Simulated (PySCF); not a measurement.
# Relaxation of singlet CCl₄

All numbers come from PySCF, PBE0, basis C def2-TZVP, Cl def2-TZVP (no relativity, density fitting). A (50,194) grid was used.

A hand-made square planar start, of D4h symmetry, held to at least that symmetry:

```xyz
5
charge 0 multiplicity 1, angstrom
C     0.0000    0.0000    0.0000
Cl    1.7400    0.0000    0.0000
Cl    0.0000    1.7400    0.0000
Cl   -1.7400    0.0000    0.0000
Cl    0.0000   -1.7400    0.0000
```

Optimiser trace:
```tsv
step	E − E(last) (kJ/mol)	largest gradient (Eh/bohr)
0	116.86	0.09076
1	11.16	0.02360
2	1.09	0.00694
3	0.02	0.00083
4	0.00	0.00003
```

It ends at D4h with C–Cl 1.887 Å (×4); Cl–C–Cl 90.0° (×4), Cl–C–Cl 180.0° (×2). A frequency run shows 2 imaginary modes, down to 227i cm⁻¹, so it is a higher-order saddle point. Other isomers or separated fragments may lie lower.

Final geometry:
Z-matrix (Å, degrees; charge 0 multiplicity 1):
```
C
Cl 1 1.8873
Cl 1 1.8873 2 90.00
Cl 1 1.8873 3 90.00 2 180.00
Cl 1 1.8873 2 90.00 3 180.00
```

Of two timed runs behind this (inputs of 5 atoms), the shorter needed 7.8 s of wall time and the longer 19 s, on 4 threads of AMD EPYC 9R45 (Zen 5). The hosts were shared with other jobs, which can slow a run.
